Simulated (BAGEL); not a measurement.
# C3H4NO (SMILES [H]/N=[C]/C1CO1): UHF/STO-3G (density fitting with qzvpp-jkfit)

What is the vertical doublet–quartet gap of C3H4NO at UHF/STO-3G (density fitting with qzvpp-jkfit)? 

The calculation is run with BAGEL 1.2.2.

2 further runs of the same task are left out: 2 that didn't finish. Runs told in other sessions of the task aren't counted.

### Step 1. Starting point

C3H4NO has 9 atoms, charge 0, and is taken as a doublet. SMILES: `[H]/N=[C]/C1CO1`. The shape is that of a GFN2-xTB optimisation. This is one conformer, not always the lowest.

Bond lengths: N1–C2 1.237 Å, C2–C3 1.453 Å, C3–C4 1.476 Å, C3–O5 1.402 Å, C4–O5 1.388 Å, N1–H6 1.013 Å, C3–H7 1.094 Å, C4–H8 1.084 Å, C4–H9 1.085 Å. Some angles: N1–C2–C3 127.6°, C2–C3–C4 119.1°, C2–C3–O5 118.4°, C4–C3–O5 57.6°, C3–C4–O5 58.5°, C3–O5–C4 63.9°, C2–N1–H6 120.6°, C2–C3–H7 116.6°, C4–C3–H7 117.9°, O5–C3–H7 114.1°.

### Step 2. A single-point energy at UHF/STO-3G (density fitting with qzvpp-jkfit)

Input file job.json:

```json
{ "bagel": [

{
  "title": "molecule",
  "basis": "sto-3g",
  "df_basis": "qzvpp-jkfit",
  "angstrom": true,
  "geometry": [
    { "atom": "N", "xyz": [      -0.861310,       1.569990,       1.225310 ] },
    { "atom": "C", "xyz": [      -0.356380,       0.459370,       1.023960 ] },
    { "atom": "C", "xyz": [       0.542840,       0.077100,      -0.050990 ] },
    { "atom": "C", "xyz": [       0.142920,      -1.006730,      -0.969250 ] },
    { "atom": "O", "xyz": [       1.128200,      -1.196250,      -0.010640 ] },
    { "atom": "H", "xyz": [      -1.474850,       1.722110,       2.016690 ] },
    { "atom": "H", "xyz": [       1.202270,       0.859030,      -0.438270 ] },
    { "atom": "H", "xyz": [       0.472590,      -0.963930,      -2.001360 ] },
    { "atom": "H", "xyz": [      -0.796280,      -1.520700,      -0.795450 ] }
  ]
},

{ "title": "uhf", "nopen": 1 },

{ "title": "print", "file": "orbitals.molden", "orbitals": true }

]}
```

Run with:

```sh
BAGEL_NUM_THREADS=1 BAGEL job.json > job.out
```

The log of the run:

```text
* using 1 threads per process

  ===============================================================
  ===============================================================

  *** Geometry ***

  { "atom" : "N", "xyz" : [     -1.627640,      2.966851,      2.315500 ] },
  { "atom" : "C", "xyz" : [     -0.673461,      0.868083,      1.935004 ] },
  { "atom" : "C", "xyz" : [      1.025819,      0.145698,     -0.096357 ] },
  { "atom" : "C", "xyz" : [      0.270080,     -1.902444,     -1.831617 ] },
  { "atom" : "O", "xyz" : [      2.131989,     -2.260585,     -0.020107 ] },
  { "atom" : "H", "xyz" : [     -2.787063,      3.254316,      3.810992 ] },
  { "atom" : "H", "xyz" : [      2.271961,      1.623331,     -0.828210 ] },
  { "atom" : "H", "xyz" : [      0.893066,     -1.821564,     -3.782022 ] },
  { "atom" : "H", "xyz" : [     -1.504751,     -2.873707,     -1.503183 ] },

  Number of auxiliary basis functions:      451

  Since a DF basis is specified, we compute 2- and 3-index integrals:
    o Being stored without compression. Storage requirement is 0.003 GB

  Number of basis functions:       29
  Number of electrons      :       37

    * METHOD: MOLECULE                             0.15

  *** Open-shell HF ***

  === Nuclear Repulsion ===
   156.8148643395

      * DIIS with orbital gradients will be used.

  === UHF iteration (sto-3g) ===
      0       -241.85564743          0.04088942           0.03
      1       -241.94883210          0.02012669           0.03
      2       -241.96673553          0.01170081           0.02
      3       -241.97412030          0.00184719           0.02
      4       -241.97507617          0.00138006           0.02
      5       -241.97584187          0.00082625           0.03
      6       -241.97707620          0.00033996           0.03
      7       -241.97777356          0.00020355           0.02
      8       -241.97888877          0.00011804           0.02
      9       -241.97955417          0.00011075           0.02
     10       -241.98054130          0.00012284           0.02
     11       -241.97996414          0.00011785           0.02
     12       -241.97969540          0.00010106           0.03
     13       -241.98059068          0.00009063           0.03
     14       -241.98118449          0.00007303           0.02
     15       -241.98119452          0.00004389           0.02
     16       -241.98116793          0.00002164           0.02
     17       -241.98119952          0.00000949           0.02
     18       -241.98119955          0.00000649           0.03
     19       -241.98120046          0.00000304           0.02
     20       -241.98120068          0.00000096           0.02
     21       -241.98120069          0.00000049           0.02
     22       -241.98120069          0.00000031           0.02
     23       -241.98120069          0.00000015           0.02
     24       -241.98120069          0.00000010           0.02
     25       -241.98120069          0.00000006           0.03
     26       -241.98120069          0.00000003           0.03
     27       -241.98120069          0.00000003           0.03
     28       -241.98120069          0.00000001           0.03
    * SCF iteration converged.

    * S^2 (UHF) is 0.9807

    * Permanent dipole moment:
           (    0.431490,     0.052354,     0.025365) a.u.

    * METHOD: UHF                                  0.79

    * METHOD: PRINT                                0.00

  ===============================================================
```

It took 1.1 s on 1 thread of Intel Xeon at 2.60GHz (Ice Lake), shared host; peak memory 0.082 GiB.

### Step 3. The quartet at the same level

Input file job.json:

```json
{ "bagel" : [

{
  "title" : "molecule",
  "basis" : "sto-3g",
  "df_basis" : "qzvpp-jkfit",
  "angstrom" : true,
  "geometry" : [
    { "atom" : "N", "xyz" : [   -0.861310,    1.569990,    1.225310 ] },
    { "atom" : "C", "xyz" : [   -0.356380,    0.459370,    1.023960 ] },
    { "atom" : "C", "xyz" : [    0.542840,    0.077100,   -0.050990 ] },
    { "atom" : "C", "xyz" : [    0.142920,   -1.006730,   -0.969250 ] },
    { "atom" : "O", "xyz" : [    1.128200,   -1.196250,   -0.010640 ] },
    { "atom" : "H", "xyz" : [   -1.474850,    1.722110,    2.016690 ] },
    { "atom" : "H", "xyz" : [    1.202270,    0.859030,   -0.438270 ] },
    { "atom" : "H", "xyz" : [    0.472590,   -0.963930,   -2.001360 ] },
    { "atom" : "H", "xyz" : [   -0.796280,   -1.520700,   -0.795450 ] }
  ]
},
{
  "title" : "uhf",
  "nopen" : 3
},
{
  "title" : "print",
  "file" : "orbitals.molden",
  "orbitals" : true
}

]}
```

Run with:

```sh
BAGEL_NUM_THREADS=1 BAGEL job.json > job.out
```

The log of the run:

```text
* using 1 threads per process

  ===============================================================
  ===============================================================

  *** Geometry ***

  { "atom" : "N", "xyz" : [     -1.627640,      2.966851,      2.315500 ] },
  { "atom" : "C", "xyz" : [     -0.673461,      0.868083,      1.935004 ] },
  { "atom" : "C", "xyz" : [      1.025819,      0.145698,     -0.096357 ] },
  { "atom" : "C", "xyz" : [      0.270080,     -1.902444,     -1.831617 ] },
  { "atom" : "O", "xyz" : [      2.131989,     -2.260585,     -0.020107 ] },
  { "atom" : "H", "xyz" : [     -2.787063,      3.254316,      3.810992 ] },
  { "atom" : "H", "xyz" : [      2.271961,      1.623331,     -0.828210 ] },
  { "atom" : "H", "xyz" : [      0.893066,     -1.821564,     -3.782022 ] },
  { "atom" : "H", "xyz" : [     -1.504751,     -2.873707,     -1.503183 ] },

  Number of auxiliary basis functions:      451

  Since a DF basis is specified, we compute 2- and 3-index integrals:
    o Being stored without compression. Storage requirement is 0.003 GB

  Number of basis functions:       29
  Number of electrons      :       37

    * METHOD: MOLECULE                             0.14

  *** Open-shell HF ***

  === Nuclear Repulsion ===
   156.8148643395

      * DIIS with orbital gradients will be used.

  === UHF iteration (sto-3g) ===
      0       -241.51990196          0.04679942           0.02
      1       -241.68505908          0.02970624           0.02
      2       -241.77605537          0.01531927           0.02
      3       -241.80753154          0.00699642           0.02
      4       -241.82847541          0.00182183           0.02
      5       -241.82928180          0.00089970           0.02
      6       -241.82959287          0.00028038           0.02
      7       -241.82964561          0.00020272           0.02
      8       -241.82968535          0.00017354           0.02
      9       -241.82971283          0.00015344           0.03
     10       -241.82975101          0.00010266           0.02
     11       -241.82976204          0.00005238           0.02
     12       -241.82977275          0.00003491           0.02
     13       -241.82978156          0.00002209           0.03
     14       -241.82978579          0.00000788           0.02
     15       -241.82978598          0.00000403           0.03
     16       -241.82978601          0.00000251           0.03
     17       -241.82978602          0.00000200           0.03
     18       -241.82978602          0.00000171           0.03
     19       -241.82978603          0.00000143           0.02
     20       -241.82978603          0.00000110           0.02
     21       -241.82978603          0.00000080           0.03
     22       -241.82978603          0.00000057           0.02
     23       -241.82978603          0.00000032           0.02
     24       -241.82978603          0.00000015           0.03
     25       -241.82978603          0.00000008           0.02
     26       -241.82978603          0.00000005           0.03
     27       -241.82978603          0.00000004           0.03
     28       -241.82978603          0.00000003           0.03
     29       -241.82978603          0.00000002           0.02
     30       -241.82978603          0.00000002           0.02
     31       -241.82978603          0.00000001           0.02
     32       -241.82978603          0.00000001           0.02
    * SCF iteration converged.

    * S^2 (UHF) is 3.7753

    * Permanent dipole moment:
           (    0.578055,    -0.198917,    -0.129123) a.u.

    * METHOD: UHF                                  0.86

    * METHOD: PRINT                                0.00

  ===============================================================
```

Wall time 1.2 s (1 thread of Intel Xeon at 2.60GHz (Ice Lake), shared host); peak memory 0.082 GiB.

### Step 4. What came out

Level: UHF/STO-3G (density fitting with qzvpp-jkfit).

| quantity | value |
| --- | --- |
| doublet: total energy | -241.98120 Eh |
| doublet: dipole moment | 1.11 D |
| doublet: ⟨S²⟩ | 0.981 |
| quartet: total energy | -241.82979 Eh |
| quartet: dipole moment | 1.59 D |
| quartet: ⟨S²⟩ | 3.775 |
| vertical energy of the quartet above the doublet | 4.120 eV |

What this shows: At this shape the quartet lies 4.12 eV (95 kcal/mol) above the doublet. In a minimal basis such a difference can be off by several eV, whatever the method. ⟨S²⟩ (doublet) is 0.98 where a pure doublet has 0.75: the reference is spin-contaminated.
